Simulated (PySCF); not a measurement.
Isomers of C3H8OS, one GFN2-xTB conformer each. Single-point energies are computed at PBE0/pcSseg-1 (PySCF, gas phase, no added dispersion term), electronic only.

Question: Rank them by PBE0/pcSseg-1 energy, lowest first (kcal/mol).
A. `[CH3:1][CH2:2][S@@:3]([CH3:4])=[O:5]` with C1–C2–S3–C4 -172°
B. `[CH3:1][O:2][CH2:3][CH2:4][SH:5]` with C1–O2–C3–C4 -179°, O2–C3–C4–S5 67°, C3–C4–S5–H -53°

Answer: B (0.0), A (19.3).

As drawn, the lower has an S–H bond, which the higher lacks; the higher has an S=O bond, which the lower lacks. GFN2-xTB itself gives, in the same order: 0.0, 6.3. Both levels put the same isomer lowest.

Which frontier levels, dipoles and rotational constants go with these structures?

```
      SMILES  HOMO (eV, PBE0/pcSseg-1)  LUMO (eV)  dipole (D)     A, B, C (MHz)
       COCCS                     -6.66       1.09        2.62  9527, 1929, 1716
CC[S@@](C)=O                     -6.57       0.83        3.68  6654, 2976, 2339
```

Timing: of two timed runs behind this (PBE0/pcSseg-1 NMR shielding; inputs of 13 atoms), the shorter needed 9.1 s of wall time and the longer 23 s, on one thread of Intel Xeon Gold 6455B (where recorded). Some hosts were shared with other jobs.
